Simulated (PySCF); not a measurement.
An unknown gives this computed stick spectrum. Level of theory: TDDFT B3LYP/def2-SVPD, vertical, gas phase, core orbitals frozen in the response in PySCF. Geometries: PBE0-D3(BJ)/def2-SVP, one conformer each.

```tsv
state	λ (nm)	f
S1	236.8	0.0036
S2	212.6	0.303
S3	191.7	0.020
S4	178.9	0.015
S5	177.9	0.015
S6	174.7	0.0053
S7	171.2	0.015
S8	170.0	0.022
S9	163.4	0.010
S10	161.8	0.019
```

Orbital energies (eV): HOMO-3 -9.32, HOMO-2 -9.00, HOMO-1 -7.38, HOMO -6.84, LUMO -0.64, LUMO+1 0.52, LUMO+2 1.00.

Task: Which structure fits? All have the formula C5H7N.
A. `C=N[C@]12C[C@H]1C2`
B. `C=C1C[C@@H]1N=C`
C. `[H]/N=C/[C@]12C[C@H]1C2`

Result: C. Its S1, at 5.24 eV, is the highest among the candidates; the nearest of the others has S1 at 4.97 eV. S1 is HOMO-1→LUMO (94%). Löwdin shares by element: HOMO carbon 55% or more, nitrogen 18% (atoms not listed hold the other 27%); LUMO carbon 51% or more, nitrogen 32% (atoms not listed hold the other 17%). At the same level the other candidates give, for their lowest levels:
- `C=N[C@H]1CC1=C`: 250 nm (f 0.002); 212 nm (f 0.049); 209 nm (f 0.004); 207 nm (f 0.050); 190 nm (f 0.264); T1 4.19 eV; HOMO -7.20, LUMO -0.79 eV
- `C=N[C@]12C[C@H]1C2`: 262 nm (f 0.032); 223 nm (f 0.261); 197 nm (f 0.024); 184 nm (f 0.011); 179 nm (f 0.019); T1 3.77 eV; HOMO -6.54, LUMO -0.81 eV

Shape of the structure used: `[H]/[N:2]=[CH:3]/[C@:4]12[CH2:5][C@H:6]1[CH2:7]2`: N2–C3–C4–C5 176°.
Triplets come from the Tamm–Dancoff approximation.

Timing: 3 timed runs behind this (TDDFT B3LYP/def2-SVPD; inputs of 13 atoms) took 48 to 96 s of wall time each, on one thread of Arm Neoverse V2 (where recorded). Some hosts were shared, so the times are rough.
